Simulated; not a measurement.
Compare A (`C=C(C)F`) with its isomer B (`C/C=C\F`).

Calculated with an electronic-structure code (gas phase, PBE0-D4/def2-TZVP geometries, no zero-point term in ΔE). CCSD(T)/CBS is the MP2 limit (def2-TZVPP, def2-QZVPP) plus CCSD(T) − MP2 in def2-TZVPP, frozen cores. DFT in def2-TZVPP.

**Question.** Which isomer does CCSD(T)/CBS put lower? Give the gap. (An estimate is asked.)

**Answer.** The calculation gave: A, by 3.6 kcal/mol.

**Question.** Give E(B) − E(A) in kcal/mol with HF/def2-TZVPP, B2PLYP, PBE-D4, r2SCAN-D4, PBE0-D4, CCSD(T)/def2-TZVPP, MP2/def2-TZVPP. (Best estimate.)

**Answer.** The calculation gave: HF/def2-TZVPP 3.8, B2PLYP 3.7, PBE-D4 3.5, r2SCAN-D4 4.2, PBE0-D4 3.6, CCSD(T)/def2-TZVPP 3.6, MP2/def2-TZVPP 3.7. None reverses the order clearly.

Largest T1 diagnostic: 0.011.

Wall time of a run on species here: PBE0-D4/def2-TZVP vibrational analysis, 53 s. It ran on 4 threads of Arm Neoverse V1. Shared host; development build.
